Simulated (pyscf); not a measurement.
HCl (SMILES Cl) + HS–Sn:–Cl (SMILES [SH][Sn][Cl]) [singlet] -> Cl–Sn:–Cl (SMILES [Cl][Sn][Cl]) [singlet] + H₂S (SMILES S) (four-centre exchange; singlet surface; Cl–H, S–Sn broken, Cl–Sn, H–S formed). Structures and frequencies: ωB97X-D3(BJ)/def2-SVP in PySCF. MP2 and CC: frozen core, UHF for open shells. ΔMP2 is the change of the MP2 total energy from the triple- to the quadruple-zeta basis. Energies in eV from the separated reactants.

```json
[
 {"level": "ωB97X-D3(BJ)/def2-TZVP", "barrier": "-0.21", "reaction energy": "-0.31"},
 {"level": "PBE/def2-TZVP", "barrier": "-0.32", "reaction energy": "-0.33"},
 {"level": "B3LYP-D3(BJ)/def2-TZVP", "barrier": "-0.23", "reaction energy": "-0.36"},
 {"level": "M06-2X/def2-TZVP", "barrier": "-0.16", "reaction energy": "-0.39"},
 {"level": "CCSD/def2-TZVPP", "barrier": "0.08", "reaction energy": "-0.33"},
 {"level": "CCSD(T)/def2-TZVPP", "barrier": "-0.02", "reaction energy": "-0.30"},
 {"level": "CCSD(T)/def2-TZVPP + ΔMP2(QZVPP)", "barrier": "-0.10", "reaction energy": "-0.32"}
]
```

On the reactant side the descent ends in a complex, 0.33 eV under the separated species and 0.12 eV under the saddle at ωB97X-D3(BJ)/def2-TZVP. On the product side the descent ends in an adduct with a S–Sn contact (not fully relaxed), 0.62 eV under the separated products and 0.72 eV under the saddle at ωB97X-D3(BJ)/def2-TZVP. At ωB97X-D3(BJ)/def2-TZVP, PBE, B3LYP-D3(BJ), M06-2X, CCSD(T), CCSD(T) the saddle lies under the separated reactants, which points to a path from their complex (located at ωB97X-D3(BJ) alone). What is counted as broken (S–Sn) persists as a longer contact in the product adduct; parting that adduct is a step of its own. One saddle was located; it need not be the lowest between these sides. The CCSD(T) − MP2 part came from the unnamed code, without density fitting, on the same reference. The frozen core leaves the outer d or s,p core shells of the metals and heavy elements correlated in the MP2 and CC values, and def2-TZVPP describes them poorly, which can shift differences by a few kcal/mol. Elements past Kr carry the def2 core potentials, without spin-orbit coupling.
